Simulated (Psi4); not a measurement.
# AlH2ClF− (SMILES [F][AlH2-][Cl]): HF-D3(BJ)/6-311G (ZORA, density fitting)

What is the energy change on altering one bond length of AlH2ClF− at HF-D3(BJ)/6-311G (ZORA, density fitting)? 

Program for the calculation: Psi4 1.11.

2 further runs of the same task are left out: 1 that didn't finish, 1 set aside as unsound or not needed.

## 1. The molecule

AlH2ClF−: 5 atoms, total charge -1, spin state singlet. As SMILES, `[F][AlH2-][Cl]`. Geometry: a GFN2-xTB relaxation, a rough one for these elements and not checked as a minimum.

Bond lengths: F1–Al2 1.693 Å, Al2–Cl3 2.112 Å, Al2–H4 1.585 Å, Al2–H5 1.585 Å. Angles: F1–Al2–Cl3 110.6°, F1–Al2–H4 109.3°, F1–Al2–H5 109.3°, Cl3–Al2–H4 107.1°, Cl3–Al2–H5 107.2°, H4–Al2–H5 113.5°.

## 2. The energy at HF-D3(BJ)/6-311G (ZORA, density fitting)

Input file calc.py:

```python
import psi4

psi4.set_memory('1600 MB')
psi4.set_num_threads(1)
psi4.set_output_file('psi4.out', False)

mol = psi4.geometry("""
-1 1
F     -1.193270     0.114160     1.228710
Al    -0.086940     0.062310    -0.052380
Cl     1.653880    -0.992940     0.511330
H     -0.732650    -0.721820    -1.269020
H      0.358980     1.538300    -0.418630
""")

psi4.set_options(dict(relativistic='zora'))

energy_value, wavefunction = psi4.energy('hf-d3bj2b/6-311G', molecule=mol, return_wfn=True)
print(f'hf-d3bj2b/6-311G energy: {energy_value:.10f} Eh')
```

Launch:

```console
python calc.py
```

psi4.out:

```text
[...]
  Running in c1 symmetry.
[...]
  Nuclear repulsion =  136.186831918029270
[...]
  Multiplicity = 1
[...]
  Nalpha       = 21
  Nbeta        = 21
[...]
    Number of basis functions: 61
[...]
   @DF-RHF iter   1:  -805.10437839810606   -9.29395e-01   7.39901e-03 ADIIS/DIIS
[...]
   @DF-RHF iter   8:  -805.17410183893514   -5.86044e-09   1.87447e-07 DIIS
[...]
    Orbital Energies [Eh]
    ---------------------
    Doubly Occupied:
       1A   -105.380178     2A    -58.542534     3A    -26.075843
       4A    -10.427649     5A     -7.828722     6A     -7.826008
       7A     -7.825936     8A     -4.740578     9A     -3.037283
      10A     -3.035840    11A     -3.034891    12A     -1.326531
      13A     -0.897406    14A     -0.466428    15A     -0.413003
      16A     -0.412176    17A     -0.365307    18A     -0.291022
      19A     -0.285177    20A     -0.264158    21A     -0.217006
[...]
  @DF-RHF Final Energy:  -805.17410183893514
   => Energetics <=
    Nuclear Repulsion Energy =            136.1868319180292701
    One-Electron Energy =               -1397.2859196051601884
    Two-Electron Energy =                 455.9492814043993008
    Total Energy =                       -805.1741018389352575
[...]
 Multipole Moments:
 ------------------------------------------------------------------------------------
     Multipole            Electronic (a.u.)      Nuclear  (a.u.)        Total (a.u.)
 ------------------------------------------------------------------------------------
 L = 1.  Multiply by 2.5417464519 to convert [e a0] to [Debye]
 Dipole X            :          0.5702146           -0.3016803            0.2685343
 Dipole Y            :         -1.3768104            1.1788608           -0.1979496
 Dipole Z            :          2.9289423           -2.7421453            0.1867969
 Magnitude           :                                                    0.3823452
[...]
```

On the terminal:

```text
hf-d3bj2b/6-311G energy: -805.1741018389 Eh
```

Run time: 7.2 s. Hardware: 1 thread of Intel Xeon 6975P-C (Granite Rapids), shared host; peak memory 0.36 GiB.

## 3. The distorted shape

Input file alclfh2.xyz:

```xyz
5
AlClFH2
F     -1.414558     0.124531     1.484954
Al    -0.086940     0.062310    -0.052380
Cl     1.653880    -0.992940     0.511330
H     -0.732650    -0.721820    -1.269020
H      0.358980     1.538300    -0.418630
```

Input file alclfh2.py:

```python
import psi4

psi4.set_memory(1600000000)
psi4.set_num_threads(1)
psi4.core.set_output_file('psi4.out', False)

with open('alclfh2.xyz') as f:
    atoms = ''.join(f.readlines()[2:])
m = psi4.geometry('-1 1\n' + atoms + '')

options = {'relativistic': 'zora'}
psi4.set_options(options)

e_tot, wfn = psi4.energy("hf-d3bj2b/6-311G", return_wfn=True)
print('E =', round(e_tot, 9))
```

Launch:

```console
python alclfh2.py
```

psi4.out:

```text
[...]
  Running in c1 symmetry.
[...]
  Nuclear repulsion =  127.705678239503428
[...]
  Multiplicity = 1
[...]
  Nalpha       = 21
  Nbeta        = 21
[...]
    Number of basis functions: 61
[...]
   @DF-RHF iter   1:  -805.07515810636198   -1.06731e+00   7.69902e-03 ADIIS/DIIS
[...]
   @DF-RHF iter   8:  -805.15284073838575   -2.93961e-08   3.48099e-07 DIIS
[...]
    Orbital Energies [Eh]
    ---------------------
    Doubly Occupied:
       1A   -105.391966     2A    -58.572172     3A    -26.034126
       4A    -10.439222     5A     -7.840286     6A     -7.837513
       7A     -7.837438     8A     -4.765015     9A     -3.062129
      10A     -3.060151    11A     -3.058445    12A     -1.253551
      13A     -0.908444    14A     -0.425668    15A     -0.355275
      16A     -0.355270    17A     -0.348850    18A     -0.302535
      19A     -0.296860    20A     -0.274575    21A     -0.232126
[...]
  @DF-RHF Final Energy:  -805.15284073838575
   => Energetics <=
    Nuclear Repulsion Energy =            127.7056782395034276
    One-Electron Energy =               -1380.3670261400311574
    Two-Electron Energy =                 447.5318834451554153
    Total Energy =                       -805.1528407383857484
[...]
 Multipole Moments:
 ------------------------------------------------------------------------------------
     Multipole            Electronic (a.u.)      Nuclear  (a.u.)        Total (a.u.)
 ------------------------------------------------------------------------------------
 L = 1.  Multiply by 2.5417464519 to convert [e a0] to [Debye]
 Dipole X            :          0.7431975           -0.1391046            0.6040929
 Dipole Y            :         -1.3854683            1.1712414           -0.2142268
 Dipole Z            :          2.7297202           -2.9304024           -0.2006822
 Magnitude           :                                                    0.6716359
[...]
```

On the terminal:

```text
E = -805.152840738
```

Run time: 6.6 s. Hardware: 1 thread of Intel Xeon 6975P-C (Granite Rapids), shared host; peak memory 0.36 GiB.

## 4. What came out

Level: HF-D3(BJ)/6-311G (ZORA, density fitting).

| quantity | value |
| --- | --- |
| first shape: total energy | -805.17410 Eh |
| first shape: HOMO energy | -5.91 eV |
| first shape: LUMO energy | 6.92 eV |
| first shape: HOMO–LUMO gap (to an unbound level, set by the basis) | 12.82 eV |
| first shape: dispersion energy | -63.79 kJ/mol |
| distorted shape: total energy | -805.15284 Eh |
| distorted shape: HOMO energy | -6.32 eV |
| distorted shape: LUMO energy | 6.79 eV |
| distorted shape: HOMO–LUMO gap (to an unbound level, set by the basis) | 13.10 eV |
| distorted shape: dispersion energy | -61.37 kJ/mol |
| energy change with the F1–Al2 bond stretched from 1.693 to 2.032 Å | 0.579 eV |

**Reading.** With the F1–Al2 bond stretched from 1.693 to 2.032 Å the energy rises by 0.58 eV (13.3 kcal/mol). The first shape isn't relaxed at this level, so the change isn't measured from a minimum.
